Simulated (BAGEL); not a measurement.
# C3H2OS (SMILES O=c1cc1S) at HF/3-21G (density fitting with qzvpp-jkfit)

What is the vertical singlet–triplet gap of C3H2OS at HF/3-21G (density fitting with qzvpp-jkfit)? 

The results are computed with BAGEL 1.2.2.

1 further run of the same task is left out (set aside as unsound or not needed). Runs told in other sessions of the task aren't counted.

### Step 1. The structure to begin with

C3H2OS: 7 atoms, total charge 0, spin state singlet. As SMILES, `O=c1cc1S`. Geometry: relaxed at GFN2-xTB. This is one conformer, not always the lowest.

Bond lengths: O1–C2 1.189 Å, C2–C3 1.412 Å, C2–C4 1.454 Å, C3–C4 1.362 Å, C4–S5 1.700 Å, C3–H6 1.066 Å, S5–H7 1.339 Å. Angles: O1–C2–C3 155.4°, O1–C2–C4 147.9°, C3–C2–C4 56.7°, C2–C3–C4 63.2°, C2–C4–C3 60.1°, C2–C4–S5 155.5°, C3–C4–S5 144.4°, C2–C3–H6 151.3°, C4–C3–H6 145.5°, C4–S5–H7 95.9°.

### Step 2. The energy at HF/3-21G (density fitting with qzvpp-jkfit)

The input, hf.json:

```json
{ "bagel" : [

{
  "title" : "molecule",
  "basis" : "3-21g",
  "df_basis" : "qzvpp-jkfit",
  "angstrom" : true,
  "geometry" : [
    { "atom" : "O", "xyz" : [   -1.209600,   -1.416590,    1.167310 ] },
    { "atom" : "C", "xyz" : [   -0.338690,   -0.726040,    0.743650 ] },
    { "atom" : "C", "xyz" : [    0.959640,   -0.172460,    0.711880 ] },
    { "atom" : "C", "xyz" : [    0.092660,    0.239170,   -0.253930 ] },
    { "atom" : "S", "xyz" : [   -0.087020,    1.241350,   -1.615290 ] },
    { "atom" : "H", "xyz" : [    1.946640,   -0.081730,    1.103130 ] },
    { "atom" : "H", "xyz" : [   -1.363630,    0.916300,   -1.856740 ] }
  ]
},
{
  "title" : "hf"
},
{
  "title" : "print",
  "file" : "orbitals.molden",
  "orbitals" : true
}

]}
```

Run with:

```console
$ BAGEL_NUM_THREADS=1 BAGEL hf.json > hf.out
```

What it wrote:

```text
* using 1 threads per process

  ===============================================================
  ===============================================================

  *** Geometry ***

  { "atom" : "O", "xyz" : [     -2.285813,     -2.676967,      2.205896 ] },
  { "atom" : "C", "xyz" : [     -0.640031,     -1.372017,      1.405295 ] },
  { "atom" : "C", "xyz" : [      1.813457,     -0.325902,      1.345258 ] },
  { "atom" : "C", "xyz" : [      0.175102,      0.451966,     -0.479858 ] },
  { "atom" : "S", "xyz" : [     -0.164444,      2.345812,     -3.052456 ] },
  { "atom" : "H", "xyz" : [      3.678616,     -0.154447,      2.084614 ] },
  { "atom" : "H", "xyz" : [     -2.576887,      1.731556,     -3.508730 ] },

  Number of auxiliary basis functions:      466

  Since a DF basis is specified, we compute 2- and 3-index integrals:
    o Being stored without compression. Storage requirement is 0.010 GB

  Number of basis functions:       53
  Number of electrons      :       44

    * METHOD: MOLECULE                             0.22

  *** RHF ***

  === Nuclear Repulsion ===
   182.6414999390

      * DIIS with orbital gradients will be used.

  === RHF iteration (3-21g) ===
      0       -583.85247466          0.02325760           0.03
      1       -583.92844821          0.01917703           0.03
      2       -584.00166508          0.00218199           0.03
      3       -584.00412296          0.00056363           0.03
      4       -584.00434767          0.00025131           0.03
      5       -584.00441342          0.00010022           0.03
      6       -584.00442204          0.00004829           0.03
      7       -584.00442353          0.00001300           0.03
      8       -584.00442364          0.00000461           0.03
      9       -584.00442365          0.00000148           0.03
     10       -584.00442365          0.00000061           0.03
     11       -584.00442365          0.00000021           0.03
     12       -584.00442365          0.00000008           0.03
     13       -584.00442365          0.00000004           0.03
     14       -584.00442365          0.00000002           0.03
     15       -584.00442365          0.00000001           0.03
    * SCF iteration converged.

    * Permanent dipole moment:
           (   -0.742910,    -0.752772,     0.568200) a.u.

    * METHOD: HF                                   0.56

    * METHOD: PRINT                                0.01

  ===============================================================
```

Wall time 0.99 s (1 thread of Intel Xeon at 2.60GHz (Ice Lake), shared host); peak memory 0.083 GiB.

### Step 3. The triplet

The input, calc.json:

```json
{ "bagel" : [

{
  "title" : "molecule",
  "basis" : "3-21g",
  "df_basis" : "qzvpp-jkfit",
  "angstrom" : true,
  "geometry" : [
    { "atom" : "O", "xyz" : [   -1.209600,   -1.416590,    1.167310 ] },
    { "atom" : "C", "xyz" : [   -0.338690,   -0.726040,    0.743650 ] },
    { "atom" : "C", "xyz" : [    0.959640,   -0.172460,    0.711880 ] },
    { "atom" : "C", "xyz" : [    0.092660,    0.239170,   -0.253930 ] },
    { "atom" : "S", "xyz" : [   -0.087020,    1.241350,   -1.615290 ] },
    { "atom" : "H", "xyz" : [    1.946640,   -0.081730,    1.103130 ] },
    { "atom" : "H", "xyz" : [   -1.363630,    0.916300,   -1.856740 ] }
  ]
},
{ "title" : "uhf", "nopen" : 2 },
{ "title" : "print", "file" : "orbitals.molden", "orbitals" : true }

]}
```

Run with:

```console
$ BAGEL_NUM_THREADS=1 BAGEL calc.json > calc.out
```

What it wrote:

```text
* using 1 threads per process

  ===============================================================
  ===============================================================

  *** Geometry ***

  { "atom" : "O", "xyz" : [     -2.285813,     -2.676967,      2.205896 ] },
  { "atom" : "C", "xyz" : [     -0.640031,     -1.372017,      1.405295 ] },
  { "atom" : "C", "xyz" : [      1.813457,     -0.325902,      1.345258 ] },
  { "atom" : "C", "xyz" : [      0.175102,      0.451966,     -0.479858 ] },
  { "atom" : "S", "xyz" : [     -0.164444,      2.345812,     -3.052456 ] },
  { "atom" : "H", "xyz" : [      3.678616,     -0.154447,      2.084614 ] },
  { "atom" : "H", "xyz" : [     -2.576887,      1.731556,     -3.508730 ] },

  Number of auxiliary basis functions:      466

  Since a DF basis is specified, we compute 2- and 3-index integrals:
    o Being stored without compression. Storage requirement is 0.010 GB

  Number of basis functions:       53
  Number of electrons      :       44

    * METHOD: MOLECULE                             0.16

  *** Open-shell HF ***

  === Nuclear Repulsion ===
   182.6414999390

      * DIIS with orbital gradients will be used.

  === UHF iteration (3-21g) ===
      0       -583.69177895          0.04264933           0.06
      1       -583.78132490          0.03479353           0.06
      2       -583.81036074          0.02774896           0.06
      3       -583.85432505          0.00390439           0.07
      4       -583.86146626          0.00306772           0.08
      5       -583.86745593          0.00229631           0.07
      6       -583.87267082          0.00082962           0.06
      7       -583.87276794          0.00040191           0.06
      8       -583.87283722          0.00016218           0.06
      9       -583.87284479          0.00006275           0.06
     10       -583.87284842          0.00002940           0.06
     11       -583.87284977          0.00001738           0.06
     12       -583.87285044          0.00000840           0.06
     13       -583.87285060          0.00000468           0.06
     14       -583.87285063          0.00000351           0.06
     15       -583.87285064          0.00000337           0.06
     16       -583.87285065          0.00000333           0.06
     17       -583.87285066          0.00000334           0.06
     18       -583.87285066          0.00000334           0.06
     19       -583.87285065          0.00000333           0.06
     20       -583.87285065          0.00000333           0.06
     21       -583.87285065          0.00000333           0.06
     22       -583.87285064          0.00000332           0.06
     23       -583.87285058          0.00000327           0.06
     24       -583.87285035          0.00000307           0.06
     25       -583.87284993          0.00000269           0.06
     26       -583.87284968          0.00000242           0.06
     27       -583.87284937          0.00000258           0.06
     28       -583.87284944          0.00000209           0.06
     29       -583.87284919          0.00000257           0.06
     30       -583.87284920          0.00000223           0.06
     31       -583.87284907          0.00000150           0.06
     32       -583.87284905          0.00000133           0.06
     33       -583.87284905          0.00000069           0.06
     34       -583.87284904          0.00000049           0.06
     35       -583.87284904          0.00000040           0.06
     36       -583.87284903          0.00000036           0.06
     37       -583.87284903          0.00000031           0.06
     38       -583.87284903          0.00000028           0.06
     39       -583.87284903          0.00000025           0.06
     40       -583.87284902          0.00000017           0.06
     41       -583.87284902          0.00000009           0.06
     42       -583.87284902          0.00000006           0.06
     43       -583.87284902          0.00000002           0.06
     44       -583.87284902          0.00000001           0.06
     45       -583.87284902          0.00000001           0.06
    * SCF iteration converged.

    * S^2 (UHF) is 2.1443

    * Permanent dipole moment:
           (    0.177660,     0.179064,    -0.134781) a.u.

    * METHOD: UHF                                  2.90

    * METHOD: PRINT                                0.01

  ===============================================================
```

Wall time 3.3 s (1 thread of Intel Xeon at 2.60GHz (Ice Lake), shared host); peak memory 0.083 GiB.

### Step 4. Summary of results

At HF/3-21G (density fitting with qzvpp-jkfit):

| quantity | value |
| --- | --- |
| singlet: total energy | -584.00442 Eh |
| singlet: dipole moment | 3.05 D |
| singlet: HOMO energy | -10.02 eV |
| singlet: LUMO energy | 3.27 eV |
| singlet: HOMO–LUMO gap | 13.29 eV |
| triplet: total energy | -583.87285 Eh |
| triplet: dipole moment | 0.73 D |
| triplet: ⟨S²⟩ | 2.144 |
| vertical energy of the triplet above the singlet | 3.580 eV |

In words: At this shape the triplet lies 3.58 eV (345 kJ/mol) above the singlet. ⟨S²⟩ (triplet) is 2.14 where a pure triplet has 2.00: the reference is spin-contaminated.
